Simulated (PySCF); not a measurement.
Work out the structure from these simulated measurements.

Formula: C6H6.

| Item | Value |
| --- | --- |
| 13C NMR | chemical shifts (computed TMS as zero) by class: 135.1 (2 C), 125.1 (2 C), 99.5 (2 C) ppm [GIAO PBE0/pcSseg-1] |
| UV, strongest line | among the 6 lowest singlet transitions: S4 at 6.10 eV (203 nm, f = 1.062) [TDDFT PBE0/def2-SVPD] |
| Dipole | 0.10 D [PBE0/def2-SVPD] |
| UV, first state | lowest singlet excitation: 4.65 eV (267 nm, f = 0.000) [TDDFT PBE0/def2-SVPD] |
| Rotational structure | rotational constants A, B, C: 21.952, 1.382, 1.372 GHz [GFN2-xTB] |
| Triplet | lowest triplet excitation (Tamm–Dancoff): 3.23 eV [TDA PBE0/def2-SVPD] |
| 1H NMR | chemical shifts (computed TMS as zero) by class: 6.26 (2 H), 6.01 (2 H), 5.80 (2 H) ppm [GIAO PBE0/pcSseg-1] |
| Polarisability | 80.8 au [PBE0/def2-SVPD] |

Gas-phase values; electronic properties from PySCF, density fitting. Levels stand in brackets. Geometry: GFN2-xTB; no solvent, vibrations or thermal averaging. NMR classes are plain means over equivalent atoms (diastereotopic ones count apart unless rotation or inversion swaps them), as if these changed places fast.

Q: Give a SMILES that accounts for the data.

A: Numbering: `[CH2:1]=[CH:2][C:3]#[C:4][CH:5]=[CH2:6]`. Its formula, C6H6, gives 4 degrees of unsaturation: 0 rings and 4 π bonds in the structure found. 6 carbons fall into 3 classes; from least to most shielded: terminal =CH2 carbon [C1/C6] (135.1 ppm, 2 C), alkene CH carbon [C2/C5] (125.1 ppm, 2 C), alkyne carbon [C3/C4] (99.5 ppm, 2 C). Hydrogen classes from least to most shielded: 2 H on 2 alkene CH carbons, C2/C5 (6.26 ppm), 2 H on 2 terminal =CH2 carbons, C1/C6 (6.01 ppm), 2 H on 2 terminal =CH2 carbons, C1/C6 (5.80 ppm). The optimised geometry has point group C2 and is an asymmetric top. Structure: divinylacetylene (`C(=C)C#CC=C`). Computed isomers that give other values at the same levels: `c1ccccc1` (13C chemical shifts (computed TMS as zero) by class: 133.9 (6 C) ppm); `C=CC=C1C=C1` (13C chemical shifts (computed TMS as zero) by class: 145.1 (1 C), 144.2 (1 C), 143.4 (1 C), 121.9 (1 C), 111.3 (1 C), 90.8 (1 C) ppm); `C1=CC2C=CC12` (13C chemical shifts (computed TMS as zero) by class: 154.5 (4 C), 53.9 (2 C) ppm). The assignments are read from this structure; whether some other isomer fits the data as well wasn't checked.

Wall-clock times with 12 atoms in the input: TDDFT PBE0/def2-SVPD, 14 s; PBE0/pcSseg-1 NMR shielding (4 runs), 10 to 16 s each. They ran on one thread of Intel Xeon Platinum 8488C (where recorded). Each time covers all that its run computed. Some hosts were shared, so the times are rough.
